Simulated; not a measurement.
1T (CdI2-type) TaSe2 (undistorted form, which takes a superstructure on cooling), treated with r²SCAN+rVV10 (PAW).

Run with plane-wave cutoff 560 eV, 18×18×10 k mesh (along the axes of the cell as run), Fermi–Dirac smearing 0.05 eV, scalar-relativistic PAW data made under PBE.

Computed at the level's own relaxed cell.

Problem. What does this level give for the lattice constant a, volume per atom, c axis length, pressure derivative B′ of the bulk modulus and bulk modulus B0?

Solution. 
* **lattice constant a**: 3.486 Å
* **volume per atom**: 22.12 Å³/atom
* **c axis length**: 6.307 Å
* **pressure derivative B′ of the bulk modulus**: 11.3
* **bulk modulus B0**: 35.1 GPa

The run finds no gap.

Note: the relaxation could not lower the start's symmetry, so the cell can be a saddle point above a distorted one; the bulk modulus comes from volumes at which shape and atoms were relaxed.

Spin–orbit coupling is not included; it can open a gap where bands touch, and shift volumes and moduli.

The computed numbers hold no vibrational or temperature effects.

The program is a code for electronic structure.
